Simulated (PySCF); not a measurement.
Species: C3H7NO2.
Cartesian coordinates in Å at the GFN2-xTB level; atoms count from 1:
```
atom  x, y, z in Å
C1    -1.439    0.462    0.186
C2    -0.503   -0.733    0.055
C3     0.817   -0.358   -0.630
N4     1.605    0.475    0.293
O5     2.251   -0.101    1.135
O6     1.529    1.673    0.169
H7    -2.334    0.177    0.730
H8    -1.734    0.825   -0.796
H9    -0.960    1.279    0.720
H10   -0.984   -1.513   -0.537
H11   -0.280   -1.149    1.039
H12    0.629    0.219   -1.537
H13    1.398   -1.256   -0.845
```

A calculation gives these core lines: C 1s: 290.99 (area 1), 291.50 (area 1), 292.46 (area 1) eV; N 1s: 411.88 eV; O 1s: 538.87 eV.

Computed with delta-SCF UKS SCAN, pcX-2 on the ionised atom, pcseg-1 elsewhere, spin-free X2C (PySCF 2.14.0). The structure is a single GFN2-xTB conformer in the gas phase; no vibrational or solvent corrections.

Which carbon gives which C 1s line?

290.99 eV: C1 (methyl carbon); 291.50 eV: C2 (chain CH2 carbon); 292.46 eV: C3 (sp3 carbon bound to nitrogen). The listed C 1s values span 1.47 eV, from C1 (bonded to C and 3 H) to C3 (bonded to N, C and 2 H). The widest gap between neighbouring values is 0.96 eV, between 291.50 and 292.46 eV. Summing the Pauling electronegativity differences to the bonded atoms, each weighted by its formal bond order, gives -1.05 for the lowest site and -0.21 for the highest; no listed site has a larger sum than the highest.

Bonded neighbours of each site: C1: C and 3 H; C2: 2 C and 2 H; C3: N, C and 2 H; N4: 2 O and C; O5/O6: N.

What is the C 1s shift of C1 against C2?

290.99 − 291.50 = -0.51 eV, or -49 kJ/mol.

Topologically equivalent atoms share the value of their first member; where this conformer doesn't relate them by symmetry, their own values could differ.

Run time: the PySCF run behind this (13 atoms in its input) took 67 s of wall time on one thread (processor not recorded).
